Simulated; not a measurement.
Cubic phases of C with oxygen, each at its own equilibrium volume: C (diamond, 5.70 Å³/atom, 52³ k-points), C₂O (antifluorite, 9.52 Å³/atom, 39³ k-points), CO (rock salt, 7.85 Å³/atom, 47³ k-points), C₂O₃ (cubic X2O3 (oxygen-deficient fluorite), 8.45 Å³/atom, 25³ k-points), CO₂ (fluorite, 7.59 Å³/atom, 42³ k-points), C₂O₅ (cubic X2O5, 8.37 Å³/atom, 22³ k-points).

Cubic X2O3: space group Pn-3m, simple cubic cell, positions in fractions of the edge: X (0.25 0.25 0.25), (0.75 0.75 0.25), (0.75 0.25 0.75), (0.25 0.75 0.75); O (0.5 0 0), (0 0.5 0), (0 0 0.5), (0.5 0.5 0), (0.5 0 0.5), (0 0.5 0.5). Cubic X2O5: space group Pn-3m, simple cubic cell, positions in fractions of the edge: X (0 0 0), (0.5 0.5 0), (0.5 0 0.5), (0 0.5 0.5); O (0.5 0 0), (0 0.5 0), (0 0 0.5), (0.5 0.5 0.5), (0.75 0.75 0.25), (0.75 0.25 0.75), (0.25 0.75 0.75), (0.75 0.25 0.25), (0.25 0.75 0.25), (0.25 0.25 0.75).

The calculation used PBE, plane waves, PAW datasets (generated soft set 1).

Settings: cutoff 420 eV; no spin polarisation; Fermi–Dirac smearing of 0.061 eV.

(1) Between C and C₂O₅, which of these phases are stable against splitting into two others of the list?

Answers

(1) CO₂.

| phase | E − best mixture (meV/atom) | best mixture |
| --- | --- | --- |
| C₂O | 2692 | C + CO₂ |
| CO | 616 | C + CO₂ |
| C₂O₃ | 254 | C + CO₂ |
| CO₂ | -308 | C₂O₃ + C₂O₅ |

Only these cubic types compete here, and oxygen gas is not among them; real oxides often take other structures and magnetic states.

Model structures, not the usual forms at ambient conditions (metastable or hypothetical): C2O (antifluorite type), CO (rock salt type), C2O3 (cubic X2O3 (oxygen-deficient fluorite) type), CO2 (fluorite type), C2O5 (cubic X2O5 type).
